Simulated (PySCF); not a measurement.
Geometries of 3 isomers of C4H8O, from PySCF 2.14.0, PBE0-D3(BJ)/def2-SVP geometry optimisation, gas phase. One conformer each, no zero-point energy, no frequencies.

Question: Which is lowest in electronic energy at this level?
A.
```xyz
13
angstrom
C      1.749   -1.379   -0.045
C      0.595   -1.278   -0.703
C     -0.324   -0.087   -0.630
C     -1.774   -0.510   -0.420
O      0.082    0.855    0.329
H      2.377   -2.269   -0.128
H      2.106   -0.558    0.584
H      0.261   -2.098   -1.351
H     -0.259    0.445   -1.598
H     -2.115   -1.191   -1.216
H     -2.428    0.373   -0.409
H     -1.884   -1.039    0.541
H      0.037    0.422    1.190
```
B.
```xyz
13
angstrom
C      0.511    1.309   -0.231
C      0.211   -0.074    0.318
C     -1.284   -0.377    0.421
C      0.892   -1.157   -0.485
O      1.594   -0.970   -1.442
H      0.120    1.414   -1.254
H      0.051    2.088    0.395
H      1.594    1.492   -0.278
H      0.640   -0.173    1.336
H     -1.769   -0.291   -0.565
H     -1.470   -1.394    0.801
H     -1.778    0.331    1.102
H      0.688   -2.200   -0.119
```
C.
```xyz
13
angstrom
C     -0.917    0.405   -0.378
C      0.424    0.977    0.067
C      1.314   -0.259   -0.001
O      0.478   -1.364    0.277
C     -0.878   -0.971    0.275
H     -0.944    0.308   -1.476
H     -1.784    1.007   -0.070
H      0.356    1.348    1.103
H      0.786    1.803   -0.563
H      2.143   -0.233    0.726
H      1.759   -0.370   -1.009
H     -1.474   -1.726   -0.265
H     -1.262   -0.923    1.313
```

Answer: B. That is `CC(C)C=O`, 3.0 kcal/mol below the next.

```csv
SMILES,atoms numbered as above,E (Eh),relative (kcal/mol),relative (kJ/mol),dipole (D)
CC(C)C=O,[CH3:1][CH:2]([CH3:3])[CH:4]=[O:5],-232.02223,0.0,0.0,2.60
C1CCOC1,[CH2:1]1[CH2:2][CH2:3][O:4][CH2:5]1,-232.01750,3.0,12.4,1.76
C=C[C@@H](C)O,[CH2:1]=[CH:2][C@@H:3]([CH3:4])[OH:5],-231.99765,15.4,64.5,1.49
```

As drawn, the lowest has a C=O bond, which the highest lacks; the highest has an O–H bond and a C=C bond outside aromatic rings, which the lowest lacks.

Timing: 3 timed runs behind this (PBE0-D3(BJ)/def2-SVP geometry optimisation; inputs of 13 atoms) took 36 to 71 s of wall time each, on one thread (processor not recorded).
